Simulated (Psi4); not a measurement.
# CAM-B3LYP/6-311++G(2d,2p) (sweep point 8) run of NO2F (nitryl fluoride)

Aim: the vertical singlet–triplet gap of NO2F (nitryl fluoride) at CAM-B3LYP/6-311++G(2d,2p) (sweep point 8), from 2 runs. 

Program for the calculation: Psi4 1.11.

## 1. The system as given

NO2F has 4 atoms, charge 0, and is taken as a singlet. As SMILES, `O=[N+]([O-])F`. The coordinates come from a PBE0-D4/def2-TZVP relaxation.

Bond lengths: O1–N2 1.170 Å, N2–O3 1.170 Å, N2–F4 1.442 Å. Angles: O1–N2–O3 135.6°, O1–N2–F4 112.2°, O3–N2–F4 112.2°.

## 2. A single-point energy at CAM-B3LYP/6-311++G(2d,2p) (sweep point 8)

The input, input.dat:

```
memory 1600 MB

molecule mol {
  0 1
  O      0.188290     0.469930     1.120250
  N      0.079720    -0.071800     0.089140
  O      0.476580    -1.068680    -0.376880
  F     -0.744590     0.670550    -0.832510
  symmetry c1
}

set basis 6-311++G(2d,2p)
set puream true
set scf_type pk
set dft_radial_points 99
set dft_spherical_points 590

energy('cam-b3lyp')
```

On the command line:

```bash
psi4 -i input.dat -o output.dat -n 1
```

output.dat:

```text
[...]
  Running in c1 symmetry.
[...]
  Nuclear repulsion =  124.476506262533732
[...]
  Multiplicity = 1
[...]
  Nalpha       = 16
  Nbeta        = 16
[...]
    Number of basis functions: 108
[...]
   @RKS iter   1:  -304.70886951812184   -3.50584e-02   7.33360e-03 DIIS/ADIIS
[...]
   @RKS iter   8:  -304.90385327491521   -2.62932e-07   7.17293e-07 DIIS
[...]
    Orbital Energies [Eh]
    ---------------------
    Doubly Occupied:
       1A    -24.814030     2A    -19.322406     3A    -19.322369
       4A    -14.756662     5A     -1.461984     6A     -1.301751
       7A     -1.274071     8A     -0.804946     9A     -0.722022
      10A     -0.716030    11A     -0.677167    12A     -0.550447
      13A     -0.529946    14A     -0.487324    15A     -0.465710
      16A     -0.443399
[...]
  @RKS Final Energy:  -304.90385327491521
   => Energetics <=
    Nuclear Repulsion Energy =            124.4765062625337322
    One-Electron Energy =                -665.9070058294926184
    Two-Electron Energy =                 262.0477808396522619
    DFT Exchange-Correlation Energy =     -25.5211345476085434
    Empirical Dispersion Energy =           0.0000000000000000
    VV10 Nonlocal Energy =                  0.0000000000000000
    Total Energy =                       -304.9038532749152068
[...]
 Multipole Moments:
 ------------------------------------------------------------------------------------
     Multipole            Electronic (a.u.)      Nuclear  (a.u.)        Total (a.u.)
 ------------------------------------------------------------------------------------
 L = 1.  Multiply by 2.5417464519 to convert [e a0] to [Debye]
 Dipole X            :         -0.5948829            0.6708565            0.0759736
 Dipole Y            :          0.5357122           -0.6041481           -0.0684359
 Dipole Z            :         -0.6651321            0.7500699            0.0849378
 Magnitude           :                                                    0.1329282
[...]
```

Wall time 16 s (1 thread of Intel Xeon at 2.70GHz, shared host); peak memory 0.7 GiB.

## 3. The triplet, same level

The input, job.inp:

```
memory 1600 MB

molecule {
  0 3
  O      0.188290     0.469930     1.120250
  N      0.079720    -0.071800     0.089140
  O      0.476580    -1.068680    -0.376880
  F     -0.744590     0.670550    -0.832510
  symmetry c1
}

set {
  basis 6-311++G(2d,2p)
  reference uks
  puream true
  scf_type pk
  dft_radial_points 99
  dft_spherical_points 590
  maxiter 100
}

e_tot, wfn = energy("cam-b3lyp", return_wfn=True)
print_variables()
```

On the command line:

```bash
psi4 -n 1 job.inp job.out
```

job.out:

```text
[...]
  Running in c1 symmetry.
[...]
  Nuclear repulsion =  124.476506262533732
[...]
  Multiplicity = 3
[...]
  Nalpha       = 17
  Nbeta        = 15
[...]
    Number of basis functions: 108
[...]
   @UKS iter   1:  -304.63970780237838    3.41033e-02   4.80183e-03 DIIS/ADIIS
[...]
   @UKS iter  10:  -304.73511451552326   -3.61399e-08   5.76356e-07 DIIS
[...]
   @S^2 Observed:                2.024549539E+00
[...]
    Orbital Energies [Eh]
    ---------------------
    Alpha Occupied:
       1A    -24.813196     2A    -19.352579     3A    -19.352548
       4A    -14.660010     5A     -1.463193     6A     -1.301028
       7A     -1.291612     8A     -0.812318     9A     -0.736988
      10A     -0.732013    11A     -0.695100    12A     -0.568979
      13A     -0.534928    14A     -0.520931    15A     -0.519991
      16A     -0.499012    17A     -0.275904
    Alpha Virtual:
      18A      0.009336    19A      0.069573    20A      0.097033
      21A      0.106226    22A      0.115398    23A      0.188550
      24A      0.203619    25A      0.211737    26A      0.230979
[...]
  @UKS Final Energy:  -304.73511451552326
   => Energetics <=
    Nuclear Repulsion Energy =            124.4765062625337322
    One-Electron Energy =                -665.8917583157910940
    Two-Electron Energy =                 262.2408276801580769
    DFT Exchange-Correlation Energy =     -25.5606901424239332
    Empirical Dispersion Energy =           0.0000000000000000
    VV10 Nonlocal Energy =                  0.0000000000000000
    Total Energy =                       -304.7351145155232643
[...]
 Multipole Moments:
 ------------------------------------------------------------------------------------
     Multipole            Electronic (a.u.)      Nuclear  (a.u.)        Total (a.u.)
 ------------------------------------------------------------------------------------
 L = 1.  Multiply by 2.5417464519 to convert [e a0] to [Debye]
 Dipole X            :         -0.5645402            0.6708565            0.1063163
 Dipole Y            :          0.5084520           -0.6041481           -0.0956961
 Dipole Z            :         -0.6311224            0.7500699            0.1189476
 Magnitude           :                                                    0.1860361
[...]
```

Wall time 25 s (1 thread of Intel Xeon at 2.70GHz, shared host); peak memory 0.7 GiB.

## 4. Results

Level: CAM-B3LYP/6-311++G(2d,2p) (sweep point 8).

| quantity | value |
| --- | --- |
| singlet: total energy | -304.90385 Eh |
| singlet: dipole moment | 0.34 D |
| singlet: HOMO energy | -12.07 eV |
| singlet: LUMO energy | -1.57 eV |
| singlet: HOMO–LUMO gap | 10.49 eV |
| triplet: total energy | -304.73511 Eh |
| triplet: dipole moment | 0.47 D |
| triplet: HOMO energy (highest over α and β) | -7.51 eV |
| triplet: LUMO energy (lowest over α and β) | -6.17 eV |
| triplet: ⟨S²⟩ | 2.025 |
| vertical energy of the triplet above the singlet | 4.592 eV |

What this shows: At this shape the triplet lies 4.59 eV (106 kcal/mol) above the singlet.
